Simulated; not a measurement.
**Si₂H₆O: a barrier at many levels of theory**

How high is the barrier of this step (Si1–H3 formed, Si1–O4 tightened, H3–O4 broken), and how far do cheaper methods land from CCSD(T)?

The runs use an electronic-structure code, Gaussian basis; single points in def2-TZVPP on PBE0-D4/def2-TZVP structures.

Levels: SPW92, PBE-D4, BLYP-D4, r2SCAN-D4, B97M-V, PBE0-D4, B3LYP-D4, r2SCAN0-D4, BHLYP-D4, CAM-B3LYP-D4, wB97X-V, wB97M-V, B2PLYP, PBE-QIDH, RPA on PBE, Hartree-Fock, MP2, CCSD, CCSD(T). The reference is CCSD(T) at the basis limit, from triple and quadruple zeta. Zero-point energies come from PBE0-D4 vibrations.

Correlated methods freeze the cores. B3LYP uses VWN-RPA correlation. B2PLYP carries no dispersion term here.

43 further runs of the same task are left out: 1 that didn't finish, 42 set aside as unsound or not needed.

**1. The three structures**

Charge 0, multiplicity 1. The folders r, ts and p hold the start, the saddle and the end; their coordinates stand in the first inputs.

| pair | r (Å) | ts (Å) | p (Å) |
| --- | --- | --- | --- |
| Si1–H3 | 2.582 | 1.630 | 1.493 |
| Si1–O4 | 2.061 | 1.910 | 1.654 |
| H3–O4 | 0.964 | 1.265 | 2.598 |

**2. SPW92/def2-TZVPP**

r/in.yaml

```yaml
crystal:
  periodic: [false, false, false]
  atoms:
    - {symbol: Si, position_ang: [0.276975, 1.528162, 0.024521]}
    - {symbol: Si, position_ang: [1.105815, -0.668329, 0.427642]}
    - {symbol: H, position_ang: [-1.942601, 1.133465, -1.234470]}
    - {symbol: O, position_ang: [-1.132734, 0.615341, -1.170345]}
    - {symbol: H, position_ang: [-0.659575, 1.316434, 1.217727]}
    - {symbol: H, position_ang: [-0.041388, -1.621343, 0.171705]}
    - {symbol: H, position_ang: [2.205857, -1.145209, -0.459181]}
    - {symbol: H, position_ang: [1.541022, -0.901363, 1.834745]}
    - {symbol: H, position_ang: [-1.353472, -0.257158, -0.812244]}
basis:
  gaussian: {orbitals: def2-TZVPP}
hamiltonian: {xc: lda}
```

ts/in.yaml

```yaml
crystal:
  periodic: [false, false, false]
  atoms:
    - {symbol: Si, position_ang: [-0.176463, 1.015441, 0.062646]}
    - {symbol: Si, position_ang: [1.210937, -0.830659, 0.486057]}
    - {symbol: H, position_ang: [-0.835354, 1.521593, -1.339367]}
    - {symbol: O, position_ang: [-1.401363, 0.393193, -1.264043]}
    - {symbol: H, position_ang: [-1.053638, 1.085062, 1.279961]}
    - {symbol: H, position_ang: [0.413458, -2.042286, 0.830276]}
    - {symbol: H, position_ang: [2.059626, -1.143707, -0.694136]}
    - {symbol: H, position_ang: [2.104712, -0.504850, 1.632852]}
    - {symbol: H, position_ang: [-2.322015, 0.506213, -0.994146]}
basis:
  gaussian: {orbitals: def2-TZVPP}
hamiltonian: {xc: lda}
```

p/in.yaml

```yaml
crystal:
  periodic: [false, false, false]
  atoms:
    - {symbol: Si, position_ang: [-0.544636, 0.721322, -0.055895]}
    - {symbol: Si, position_ang: [1.149835, -0.822470, 0.404342]}
    - {symbol: H, position_ang: [0.023433, 1.944026, -0.696473]}
    - {symbol: O, position_ang: [-1.625073, -0.030785, -1.056825]}
    - {symbol: H, position_ang: [-1.200279, 1.168349, 1.208447]}
    - {symbol: H, position_ang: [0.598837, -2.027996, 1.078586]}
    - {symbol: H, position_ang: [1.840053, -1.239764, -0.845111]}
    - {symbol: H, position_ang: [2.145976, -0.184369, 1.308540]}
    - {symbol: H, position_ang: [-2.388245, 0.471686, -1.345511]}
basis:
  gaussian: {orbitals: def2-TZVPP}
hamiltonian: {xc: lda}
```

The same command starts each run, in its folder.

Launch:

```
> dft run in.yaml --threads 2 --pin off --events-out ev --progress --plain --max-ram 4352MiB
```

After this run come: PBE-D4/def2-TZVPP; BLYP-D4/def2-TZVPP; r2SCAN-D4/def2-TZVPP; B97M-V/def2-TZVPP; PBE0-D4/def2-TZVPP; B3LYP-D4/def2-TZVPP; r2SCAN0-D4/def2-TZVPP; BHLYP-D4/def2-TZVPP; CAM-B3LYP-D4/def2-TZVPP; wB97X-V/def2-TZVPP; wB97M-V/def2-TZVPP; B2PLYP/def2-TZVPP; PBE-QIDH/def2-TZVPP; RPA on PBE/def2-TZVPP; CCSD(T)/def2-TZVPP; MP2/def2-QZVPP; Vibrations of the start structure; Vibrations of the end structure.

Q: Predict the outcome of this session. Wanted: barrier, CCSD(T)/CBS; reverse barrier, CCSD(T)/CBS; step energy, CCSD(T)/CBS; barrier with zero-point energy; step energy with zero-point energy; imaginary mode at the saddle; largest T1 diagnostic.

As calculated:

| quantity | value |
| --- | --- |
| barrier, CCSD(T)/CBS | 23.7 kcal/mol |
| reverse barrier, CCSD(T)/CBS | 79.7 kcal/mol |
| step energy, CCSD(T)/CBS | -56.0 kcal/mol |
| barrier with zero-point energy | 20.4 kcal/mol |
| step energy with zero-point energy | -57.2 kcal/mol |
| imaginary mode at the saddle | 1526i cm⁻¹ |
| largest T1 diagnostic | 0.016 |

In words: The functionals run from wB97X-V, off by 0.0 kcal/mol, to SPW92, off by -7.9 kcal/mol, against CCSD(T)/CBS. Mean unsigned error by rung: LDA 7.9, GGA 5.5, meta-GGA 3.2, hybrid 2.1, range-separated hybrid 0.7, double hybrid 0.8 kcal/mol. PBE-D4 gives a barrier 6.3 kcal/mol too low, outside chemical accuracy (1 kcal/mol). Every functional without exact exchange puts the barrier too low, the usual mark of self-interaction error, which favours the spread-out density of a saddle. The barrier rises with the share of exact exchange, from BLYP-D4 through B3LYP-D4 to BHLYP-D4 (-4.8, -1.4, +3.9 kcal/mol). Hartree-Fock, with no correlation, is off by +11.8 kcal/mol. Zero-point motion lowers the barrier by 3.3 kcal/mol. The restricted Hartree–Fock reference is unstable towards an unrestricted one at one or more of these structures.

Time and hardware: 97 of the runs behind this (inputs of 3 to 9 atoms) took 0.2 to 93 s of wall time each (median 2.9 s), on 2 threads of Arm Neoverse V1. For example: CCSD(T)/def2-QZVPP (3 atoms), 1.7 s; B3LYP-D4/def2-TZVPP (5 runs, 3 to 9 atoms), 0.31 to 2.7 s each; PBE0-D4/def2-TZVPP (5 runs, 3 to 9 atoms), 0.25 to 2.9 s each; wB97X-V/def2-TZVPP (5 runs, 3 to 9 atoms), 0.65 to 8.5 s each; MP2/def2-QZVPP (4 runs, 6 to 9 atoms), 6.5 to 20 s each; PBE0-D4/def2-TZVP vibrational analysis (5 runs, 3 to 9 atoms), 1.8 to 93 s each. The times give a sense of scale, and aren't a controlled comparison. The hosts were shared, so the times are rough. The program was a development build.
